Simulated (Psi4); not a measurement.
**NO+ (nitrosonium) at TPSS/cc-pVQZ-DK (sfX2C, sweep point 3)**

What is the vertical electron affinity of NO+ (nitrosonium) at TPSS/cc-pVQZ-DK (sfX2C, sweep point 3)? The job is set up through a Python script.

The results are computed with Psi4 1.11.

### 1 Starting point

The species is NO+ (2 atoms), meant as a singlet with charge +1. As SMILES, `N#[O+]`. The bond length is the measured one.

Bond lengths: N1–O2 1.063 Å.

### 2 A single-point energy at TPSS/cc-pVQZ-DK (sfX2C, sweep point 3)

no.py reads:

```python
import psi4

psi4.set_memory('1600 MB')
psi4.set_num_threads(1)
psi4.core.set_output_file('no.out', False)

molecule = psi4.geometry("""
1 1
N      0.000000     0.000000     0.000000
O      0.000000     0.000000     1.063220
symmetry c1
""")

psi4.set_options({
    'basis': 'cc-pVQZ-DK',
    'puream': True,
    'scf_type': 'pk',
    'dft_radial_points': 99,
    'dft_spherical_points': 590,
    'relativistic': 'x2c',
})

e = psi4.energy("TPSS")
print(f'total energy {e:.8f} hartree = {e * 27.211386:.5f} eV')
```

Launch:

```bash
python no.py
```

no.out:

```text
[...]
  Running in c1 symmetry.
[...]
  Nuclear repulsion =   27.871864522413048
[...]
  Multiplicity = 1
[...]
  Nalpha       = 7
  Nbeta        = 7
[...]
    Number of basis functions: 110
[...]
    WARNING: The X2C and Dirac Hamiltonians have substatially different eigenvalues!
             This is probably caused by the recontraction of the basis set.
[...]
   @RKS iter   1:  -129.69938285861940    1.99130e-01   1.27799e-03 DIIS/ADIIS
[...]
   @RKS iter   7:  -129.70438881565497   -5.18909e-09   8.62812e-08 DIIS
[...]
    Orbital Energies [Eh]
    ---------------------
    Doubly Occupied:
       1A    -19.520835     2A    -14.731955     3A     -1.694232
       4A     -1.037047     5A     -0.934873     6A     -0.934873
       7A     -0.859236
[...]
  @RKS Final Energy:  -129.70438881565497
   => Energetics <=
    Nuclear Repulsion Energy =             27.8718645224130483
    One-Electron Energy =                -225.4090645074602435
    Two-Electron Energy =                  82.8916585245526107
    DFT Exchange-Correlation Energy =     -15.0588473551603546
    Empirical Dispersion Energy =           0.0000000000000000
    VV10 Nonlocal Energy =                  0.0000000000000000
    Total Energy =                       -129.7043888156549656
[...]
 Multipole Moments:
 ------------------------------------------------------------------------------------
     Multipole            Electronic (a.u.)      Nuclear  (a.u.)        Total (a.u.)
 ------------------------------------------------------------------------------------
 L = 1.  Multiply by 2.5417464519 to convert [e a0] to [Debye]
 Dipole X            :          0.0000000            0.0000000            0.0000000
 Dipole Y            :         -0.0000000            0.0000000           -0.0000000
 Dipole Z            :         -0.1379107            0.0040314           -0.1338794
 Magnitude           :                                                    0.1338794
[...]
```

Standard output:

```text
total energy -129.70438882 hartree = -3529.43619 eV
```

Run time: 13 s. Hardware: 1 thread of Intel Xeon Platinum 8375C at 2.90GHz (Ice Lake), shared host; peak memory 0.57 GiB.

### 3 Doublet neutral NO, same level

job.py reads:

```python
import psi4

psi4.set_memory(1600000000)
psi4.set_num_threads(1)
psi4.set_output_file('no.out', False)

molecule = psi4.geometry("""
0 2
N      0.000000     0.000000     0.000000
O      0.000000     0.000000     1.063220
units angstrom
symmetry c1
""")

psi4.set_options({
    'reference': 'uks',
    'puream': True,
    'scf_type': 'pk',
    'dft_radial_points': 99,
    'dft_spherical_points': 590,
    'maxiter': 150,
    'relativistic': 'x2c',
})

energy_value, wavefunction = psi4.energy('tpss/cc-pVQZ-DK', molecule=molecule, return_wfn=True)
print(f'total energy {energy_value:.8f} hartree = {energy_value * 27.211386:.5f} eV')
```

Launch:

```bash
python job.py
```

no.out:

```text
[...]
  Running in c1 symmetry.
[...]
  Nuclear repulsion =   27.871864522413048
[...]
  Multiplicity = 2
[...]
  Nalpha       = 8
  Nbeta        = 7
[...]
    Number of basis functions: 110
[...]
    WARNING: The X2C and Dirac Hamiltonians have substatially different eigenvalues!
             This is probably caused by the recontraction of the basis set.
[...]
   @UKS iter   1:  -129.97286773232742   -7.43552e-02   3.80253e-03 DIIS/ADIIS
[...]
   @UKS iter   8:  -130.03340265569631   -1.90072e-08   3.14365e-07 DIIS
[...]
   @S^2 Observed:                7.524503711E-01
[...]
    Orbital Energies [Eh]
    ---------------------
    Alpha Occupied:
       1A    -19.023969     2A    -14.215411     3A     -1.236399
       4A     -0.619260     5A     -0.514958     6A     -0.505041
       7A     -0.437572     8A     -0.134146
    Alpha Virtual:
       9A     -0.108720    10A      0.155767    11A      0.279690
      12A      0.282589    13A      0.290959    14A      0.351395
      15A      0.429857    16A      0.434393    17A      0.570669
      18A      0.625246    19A      0.627071    20A      0.819806
      21A      0.882341    22A      0.882360    23A      1.098502
      24A      1.100107    25A      1.131023    26A      1.362103
[...]
  @UKS Final Energy:  -130.03340265569631
   => Energetics <=
    Nuclear Repulsion Energy =             27.8718645224130483
    One-Electron Energy =                -232.1089780208648676
    Two-Electron Energy =                  89.7151826803292778
    DFT Exchange-Correlation Energy =     -15.5114718375737546
    Empirical Dispersion Energy =           0.0000000000000000
    VV10 Nonlocal Energy =                  0.0000000000000000
    Total Energy =                       -130.0334026556963067
[...]
 Multipole Moments:
 ------------------------------------------------------------------------------------
     Multipole            Electronic (a.u.)      Nuclear  (a.u.)        Total (a.u.)
 ------------------------------------------------------------------------------------
 L = 1.  Multiply by 2.5417464519 to convert [e a0] to [Debye]
 Dipole X            :          0.0000000            0.0000000            0.0000000
 Dipole Y            :          0.0000000            0.0000000            0.0000000
 Dipole Z            :          0.1500478            0.0040314            0.1540791
 Magnitude           :                                                    0.1540791
[...]
```

The script printed:

```text
total energy -130.03340266 hartree = -3538.38911 eV
```

Wall time 20 s (1 thread of Intel Xeon Platinum 8375C at 2.90GHz (Ice Lake), shared host); peak memory 0.57 GiB.

### 4 What came out

Level: TPSS/cc-pVQZ-DK (sfX2C, sweep point 3).

| quantity | value |
| --- | --- |
| singlet NO+: total energy | -129.70439 Eh |
| singlet NO+: HOMO energy | -23.38 eV |
| singlet NO+: LUMO energy | -14.38 eV |
| singlet NO+: HOMO–LUMO gap | 9.00 eV |
| doublet neutral NO: total energy | -130.03340 Eh |
| doublet neutral NO: dipole moment | 0.39 D |
| doublet neutral NO: HOMO energy (highest over α and β) | -3.65 eV |
| doublet neutral NO: LUMO energy (lowest over α and β) | -2.96 eV |
| doublet neutral NO: ⟨S²⟩ | 0.752 |
| vertical electron affinity (to the doublet neutral) | 8.953 eV |

At fixed nuclei the extra electron is bound by 8.95 eV (864 kJ/mol).
